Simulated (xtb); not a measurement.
xtb was given this input:
```
$ xtb mol.xyz --gfn 2 --chrg 1 --uhf 3 --json

# file mol.xyz
3

C      0.00403916     0.00124078     0.16463541
H      0.00029648     0.87790816    -0.50085524
H     -0.02453143    -0.88535285    -0.48695721
```

Problem. What does this run give for the total energy, partial charges in atom order?

Solution. 
- total energy: -2.2637 Eh
- partial charges in atom order: C1 0.13, H2 0.44, H3 0.44
